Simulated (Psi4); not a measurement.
# TPSSh/cc-pVDZ run of C2H5NS (SMILES [H]/N=C(/C)S)

Aim: the vertical ionisation energy of C2H5NS at TPSSh/cc-pVDZ, from 2 runs. 

Program for the calculation: Psi4 1.11.

1 further run of the same task is left out (set aside as unsound or not needed).

## (1) Starting point

C2H5NS: 9 atoms, total charge 0, spin state singlet. As SMILES, `[H]/N=C(/C)S`. The coordinates come from a PBE0-D4/def2-TZVP relaxation. This is one conformer, not always the lowest.

Bond lengths: C1–C2 1.494 Å, C2–N3 1.262 Å, C2–S4 1.781 Å, C1–H5 1.093 Å, C1–H6 1.093 Å, C1–H7 1.089 Å, N3–H8 1.019 Å, S4–H9 1.342 Å. Some angles: C1–C2–N3 121.1°, C1–C2–S4 116.7°, N3–C2–S4 122.2°, C2–C1–H5 110.6°, C2–C1–H6 110.6°, C2–C1–H7 108.9°, C2–N3–H8 112.9°, C2–S4–H9 97.8°, H5–C1–H6 107.8°, H5–C1–H7 109.5°.

## (2) The energy at TPSSh/cc-pVDZ

Input file run.py:

```python
import numpy as np
from ase.calculators.psi4 import Psi4
from ase import Atoms

a = Atoms(['C', 'C', 'N', 'S', 'H', 'H', 'H', 'H', 'H'], positions=[
    [0.539700, 0.823300, -0.338400],
    [-0.043800, -0.522700, -0.054500],
    [0.371500, -1.552400, -0.654500],
    [-1.341500, -0.591100, 1.162800],
    [0.969200, 1.255300, 0.568800],
    [-0.231300, 1.507700, -0.700900],
    [1.316700, 0.718700, -1.094000],
    [-0.111800, -2.401800, -0.366400],
    [-1.380200, 0.716700, 1.459800],
])
calc = Psi4(atoms=a, method='tpssh', basis='cc-pVDZ', memory='1600MB', num_threads=1, charge=0, multiplicity=1, label='calc')
calc.psi4.set_options({'puream': True, 'e_convergence': 1e-09, 'd_convergence': 1e-08, 'scf_type': 'pk', 'dft_radial_points': 99, 'dft_spherical_points': 590})
a.calc = calc

print(f'energy: {a.get_potential_energy():.6f} eV')
```

Launch:

```console
$ python run.py
```

calc.dat:

```text
[...]
  Running in c1 symmetry.
[...]
  Nuclear repulsion =  154.765682074114466
[...]
  Multiplicity = 1
[...]
  Nalpha       = 20
  Nbeta        = 20
[...]
    Number of basis functions: 85
[...]
   @RKS iter   1:  -531.83024550127777   -3.78686e-02   9.73505e-03 ADIIS/DIIS
[...]
   @RKS iter  13:  -532.18610251244718   -1.93268e-12   3.40869e-09 DIIS
[...]
    Orbital Energies [Eh]
    ---------------------
    Doubly Occupied:
       1A    -88.743504     2A    -14.245416     3A    -10.198699
       4A    -10.137710     5A     -7.879747     6A     -5.831178
       7A     -5.826839     8A     -5.820651     9A     -0.898182
      10A     -0.751775    11A     -0.706147    12A     -0.540144
      13A     -0.474151    14A     -0.425815    15A     -0.424647
      16A     -0.390142    17A     -0.333852    18A     -0.322223
      19A     -0.250208    20A     -0.239486
[...]
  @RKS Final Energy:  -532.18610251244718
   => Energetics <=
    Nuclear Repulsion Energy =            154.7656820741144656
    One-Electron Energy =               -1037.0278719716400246
    Two-Electron Energy =                 391.0603631851810178
    DFT Exchange-Correlation Energy =     -40.9842758001026013
    Empirical Dispersion Energy =           0.0000000000000000
    VV10 Nonlocal Energy =                  0.0000000000000000
    Total Energy =                       -532.1861025124471780
[...]
 Multipole Moments:
 ------------------------------------------------------------------------------------
     Multipole            Electronic (a.u.)      Nuclear  (a.u.)        Total (a.u.)
 ------------------------------------------------------------------------------------
 L = 1.  Multiply by 2.5417464519 to convert [e a0] to [Debye]
 Dipole X            :         -2.6278582            2.4484268           -0.1794314
 Dipole Y            :         -3.2357228            3.8849040            0.6491812
 Dipole Z            :          1.8459451           -1.5464687            0.2994764
 Magnitude           :                                                    0.7371011
[...]
```

Standard output:

```text
energy: -14481.521472 eV
```

It took 44 s on 1 thread of Intel Xeon 6975P-C (Granite Rapids), shared host; peak memory 1.2 GiB.

## (3) The doublet cation: energy and forces at UTPSSh/cc-pVDZ

Input file input.inp:

```
memory 1600 mb

molecule {
  1 2
  C      0.539700     0.823300    -0.338400
  C     -0.043800    -0.522700    -0.054500
  N      0.371500    -1.552400    -0.654500
  S     -1.341500    -0.591100     1.162800
  H      0.969200     1.255300     0.568800
  H     -0.231300     1.507700    -0.700900
  H      1.316700     0.718700    -1.094000
  H     -0.111800    -2.401800    -0.366400
  H     -1.380200     0.716700     1.459800
  symmetry c1
  no_reorient
  no_com
}

set {
  basis                cc-pVDZ
  reference            uks
  puream               true
  e_convergence        1e-09
  d_convergence        1e-08
  scf_type             pk
  dft_radial_points    99
  dft_spherical_points 590
  maxiter              200
}

result, w = gradient('tpssh', return_wfn=True)
oeprop(w, 'DIPOLE', 'MAYER_INDICES', 'WIBERG_LOWDIN_INDICES', title='TPSSH')
print_variables()
```

Launch:

```console
$ psi4 input.inp input.out -n 1
```

input.out (excerpt; [...] marks lines left out):

```text
[...]
  Running in c1 symmetry.
[...]
  Nuclear repulsion =  154.765682074114466
[...]
  Multiplicity = 2
[...]
  Nalpha       = 20
  Nbeta        = 19
[...]
    Number of basis functions: 85
[...]
   @UKS iter   1:  -531.48555751224751    3.06819e-01   9.41872e-03 ADIIS/DIIS
[...]
   @UKS iter  22:  -531.84005536744314    1.56888e-11   4.43931e-09 DIIS
[...]
   @S^2 Observed:                7.697465850E-01
[...]
  @UKS Final Energy:  -531.84005536744314
   => Energetics <=
    Nuclear Repulsion Energy =            154.7656820741144656
    One-Electron Energy =               -1026.6761803734500518
    Two-Electron Energy =                 380.7626489556897127
    DFT Exchange-Correlation Energy =     -40.6922060237972403
    Empirical Dispersion Energy =           0.0000000000000000
    VV10 Nonlocal Energy =                  0.0000000000000000
    Total Energy =                       -531.8400553674431421
[...]
  -Total Gradient:
     Atom            X                  Y                   Z
    ------   -----------------  -----------------  -----------------
       1        0.000689304028    -0.000925911158    -0.000730013514
       2        0.005854191254    -0.054682699104    -0.016365235876
       3       -0.010936319482     0.038667694540     0.017814137798
       4        0.003502712285     0.019059958370     0.000478891293
       5       -0.003223377078    -0.002450797272    -0.005155593943
       6        0.004301780814    -0.004031647398     0.002812332872
       7       -0.003854680525     0.001396895870     0.003922635494
       8        0.002785435762     0.015010243492     0.000524141402
       9        0.000886421234    -0.012044856246    -0.003306721428
[...]
 Multipole Moments:
 ------------------------------------------------------------------------------------
     Multipole            Electronic (a.u.)      Nuclear  (a.u.)        Total (a.u.)
 ------------------------------------------------------------------------------------
 L = 1.  Multiply by 2.5417464519 to convert [e a0] to [Debye]
 Dipole X            :         27.6247109          -28.9609977           -1.3362868
 Dipole Y            :         31.1619106          -31.6041577           -0.4422471
 Dipole Z            :        -20.6012825           21.7945894            1.1933068
 Magnitude           :                                                    1.8453255
[...]
```

It took 2 min on 1 thread of Intel Xeon 6975P-C (Granite Rapids), shared host; peak memory 1.1 GiB.

## (4) Outcome

At TPSSh/cc-pVDZ:

| quantity | value |
| --- | --- |
| singlet C2H5NS: total energy | -532.18610 Eh |
| singlet C2H5NS: dipole moment | 1.87 D |
| singlet C2H5NS: HOMO energy | -6.52 eV |
| singlet C2H5NS: LUMO energy | -0.27 eV |
| singlet C2H5NS: HOMO–LUMO gap | 6.25 eV |
| doublet cation: total energy | -531.84006 Eh |
| doublet cation: HOMO energy (highest over α and β) | -13.44 eV |
| doublet cation: LUMO energy (lowest over α and β) | -12.26 eV |
| doublet cation: ⟨S²⟩ | 0.770 |
| doublet cation: largest force on an atom | 2.951 eV/Å |
| vertical ionisation energy (to the doublet cation) | 9.416 eV |

In words: The vertical ionisation energy comes to 9.42 eV (217 kcal/mol). −ε(HOMO) before ionisation, 6.52 eV, is 2.90 eV below this ionisation energy.
